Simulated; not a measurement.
**Molecular dynamics of BCl2H2**

Input file:

```yaml
crystal:
  periodic: [false, false, false]
  atoms:
    - { symbol: B, position_ang: [-1.0e-06, -0.006948, -0.042423] }
    - { symbol: H, position_ang: [0.0, -0.000966, 1.396853] }
    - { symbol: Cl, position_ang: [1.547269, 0.003317, -0.874265] }
    - { symbol: Cl, position_ang: [-1.547269, 0.003317, -0.874265] }
    - { symbol: H, position_ang: [0.0, 0.00128, 2.374098] }
magnetization:
  spin_polarized: true
  initial_magnetization: 1
basis:
  gaussian: { orbitals: "6-31G*" }
hamiltonian:
  xc: blyp
md:
  timestep: 0.5
  n_steps: 200
  ensemble: nve
  temperature: 300.0
  initial_velocities: maxwell_boltzmann
  seed: 2313
```

Command:

```bash
$ dft run input.yaml --threads 1 --pin off --max-ram 2048MiB --backend cpu --events-out ev --progress --plain --runs-dir out
```

It starts at the highest image of a converged band. Of that band: A vibrational analysis at the climbing image gives 2 clearly imaginary modes (1052i, 76i cm⁻¹): a point of higher order. A lower path may pass nearby, or the ends, which weren't checked, may share the extra mode.

Output, in part (one step line in 7, the closing report, with atoms numbered from 0):

```
md step     0: t =     0.00 fs  T =   300.0 K  F+E_penalty+E_count = -25751.49605989 eV  E_kin = 0.116334 eV  conserved = -25751.37972589 eV  (75 SCF iters)
md step     7: t =     3.50 fs  T =   226.8 K  F+E_penalty+E_count = -25751.46758644 eV  E_kin = 0.087967 eV  conserved = -25751.37961894 eV  (32 SCF iters)
md step    14: t =     7.00 fs  T =   169.8 K  F+E_penalty+E_count = -25751.44537211 eV  E_kin = 0.065830 eV  conserved = -25751.37954198 eV  (30 SCF iters)
md step    21: t =    10.50 fs  T =   259.9 K  F+E_penalty+E_count = -25751.48044676 eV  E_kin = 0.100784 eV  conserved = -25751.37966292 eV  (30 SCF iters)
md step    28: t =    14.00 fs  T =   382.1 K  F+E_penalty+E_count = -25751.52774960 eV  E_kin = 0.148166 eV  conserved = -25751.37958329 eV  (30 SCF iters)
md step    35: t =    17.50 fs  T =   573.2 K  F+E_penalty+E_count = -25751.60208297 eV  E_kin = 0.222285 eV  conserved = -25751.37979759 eV  (30 SCF iters)
md step    42: t =    21.00 fs  T =   630.7 K  F+E_penalty+E_count = -25751.62412981 eV  E_kin = 0.244566 eV  conserved = -25751.37956402 eV  (29 SCF iters)
md step    49: t =    24.50 fs  T =   742.5 K  F+E_penalty+E_count = -25751.66775119 eV  E_kin = 0.287911 eV  conserved = -25751.37984050 eV  (25 SCF iters)
md step    56: t =    28.00 fs  T =   719.1 K  F+E_penalty+E_count = -25751.65840666 eV  E_kin = 0.278864 eV  conserved = -25751.37954238 eV  (23 SCF iters)
md step    63: t =    31.50 fs  T =   753.7 K  F+E_penalty+E_count = -25751.67196519 eV  E_kin = 0.292252 eV  conserved = -25751.37971342 eV  (23 SCF iters)
md step    70: t =    35.00 fs  T =   760.2 K  F+E_penalty+E_count = -25751.67439721 eV  E_kin = 0.294787 eV  conserved = -25751.37960977 eV  (24 SCF iters)
md step    77: t =    38.50 fs  T =   803.1 K  F+E_penalty+E_count = -25751.69111761 eV  E_kin = 0.311445 eV  conserved = -25751.37967282 eV  (30 SCF iters)
md step    84: t =    42.00 fs  T =   823.0 K  F+E_penalty+E_count = -25751.69894171 eV  E_kin = 0.319140 eV  conserved = -25751.37980174 eV  (31 SCF iters)
md step    91: t =    45.50 fs  T =   740.4 K  F+E_penalty+E_count = -25751.66667257 eV  E_kin = 0.287131 eV  conserved = -25751.37954108 eV  (28 SCF iters)
md step    98: t =    49.00 fs  T =   750.8 K  F+E_penalty+E_count = -25751.67091769 eV  E_kin = 0.291128 eV  conserved = -25751.37978956 eV  (31 SCF iters)
md step   105: t =    52.50 fs  T =   708.7 K  F+E_penalty+E_count = -25751.65428519 eV  E_kin = 0.274807 eV  conserved = -25751.37947834 eV  (23 SCF iters)
md step   112: t =    56.00 fs  T =   794.2 K  F+E_penalty+E_count = -25751.68777720 eV  E_kin = 0.307988 eV  conserved = -25751.37978931 eV  (26 SCF iters)
md step   119: t =    59.50 fs  T =   785.9 K  F+E_penalty+E_count = -25751.68433966 eV  E_kin = 0.304749 eV  conserved = -25751.37959018 eV  (23 SCF iters)
md step   126: t =    63.00 fs  T =   812.6 K  F+E_penalty+E_count = -25751.69487708 eV  E_kin = 0.315128 eV  conserved = -25751.37974891 eV  (28 SCF iters)
md step   133: t =    66.50 fs  T =   778.1 K  F+E_penalty+E_count = -25751.68145137 eV  E_kin = 0.301733 eV  conserved = -25751.37971857 eV  (22 SCF iters)
md step   140: t =    70.00 fs  T =   721.1 K  F+E_penalty+E_count = -25751.65917862 eV  E_kin = 0.279613 eV  conserved = -25751.37956550 eV  (22 SCF iters)
md step   147: t =    73.50 fs  T =   749.0 K  F+E_penalty+E_count = -25751.67019782 eV  E_kin = 0.290436 eV  conserved = -25751.37976200 eV  (22 SCF iters)
md step   154: t =    77.00 fs  T =   724.4 K  F+E_penalty+E_count = -25751.66038731 eV  E_kin = 0.280898 eV  conserved = -25751.37948924 eV  (22 SCF iters)
md step   161: t =    80.50 fs  T =   810.8 K  F+E_penalty+E_count = -25751.69421812 eV  E_kin = 0.314396 eV  conserved = -25751.37982180 eV  (29 SCF iters)
md step   168: t =    84.00 fs  T =   790.4 K  F+E_penalty+E_count = -25751.68607764 eV  E_kin = 0.306515 eV  conserved = -25751.37956289 eV  (23 SCF iters)
md step   175: t =    87.50 fs  T =   821.0 K  F+E_penalty+E_count = -25751.69819121 eV  E_kin = 0.318381 eV  conserved = -25751.37981069 eV  (29 SCF iters)
md step   182: t =    91.00 fs  T =   744.1 K  F+E_penalty+E_count = -25751.66819046 eV  E_kin = 0.288551 eV  conserved = -25751.37963970 eV  (23 SCF iters)
md step   189: t =    94.50 fs  T =   695.4 K  F+E_penalty+E_count = -25751.64924096 eV  E_kin = 0.269653 eV  conserved = -25751.37958815 eV  (22 SCF iters)
md step   196: t =    98.00 fs  T =   729.8 K  F+E_penalty+E_count = -25751.66269257 eV  E_kin = 0.283002 eV  conserved = -25751.37969098 eV  (23 SCF iters)
md step   200: t =   100.00 fs  T =   769.5 K  F+E_penalty+E_count = -25751.67815769 eV  E_kin = 0.298404 eV  conserved = -25751.37975320 eV  (26 SCF iters)
Total energy: -25751.67857542 eV, -946.3567325322 hartree
Atom 0 at    -0.051685    -0.210552    -0.084121 Å, force    -0.243599     0.761867    -0.725289 eV/Å
Atom 1 at    -0.134196    -0.343660     1.080898 Å, force     0.118430    -0.304729     0.366448 eV/Å
Atom 2 at     1.515724     0.025288    -0.883687 Å, force    -0.261700    -0.228246     0.184484 eV/Å
Atom 3 at    -1.570636     0.028714    -0.996910 Å, force     0.386869    -0.228895     0.174357 eV/Å
Atom 4 at     2.619650     0.861581     7.781876 Å, force    -0.000001     0.000004     0.000000 eV/Å
Dipole moment:     0.015598    -0.046297     0.118495 e Å
```

The run went to its last step. The conserved energy stayed within 0.05 meV per atom of its start (net change -0.0054 meV per atom), so the integration is sound. The kinetic energy rose, since the run started high on the potential surface and went downhill. It ends in pieces (BCl2H + H), so much of that is their flight and rotation, not heat. A run of 0.1 ps of so small a system gives no equilibrium averages.

Between its relaxed ends the band would form H2–H5 and break B1–H2. These pairs go: H2–H5 0.98 → 7.34 Å, B1–H2 1.44 → 1.18 Å. In the last frame they stand as before the step (other bonds may differ from the relaxed reactants and products). It ends as BCl2H + H. Pairs count as bonded within 1.25 times the sum of covalent radii (0.12 Å more for H–H).

Last frame:

```xyz
5
Properties=species:S:1:pos:R:3
B -0.052 -0.211 -0.084
H -0.134 -0.344 1.081
Cl 1.516 0.025 -0.884
Cl -1.571 0.029 -0.997
H 2.620 0.862 7.782
```

Time of the run: 2.9 min on 1 thread of Intel(R) Xeon(R) 6975P-C (Granite Rapids), with other jobs on the host, peak memory 0.13 GiB.
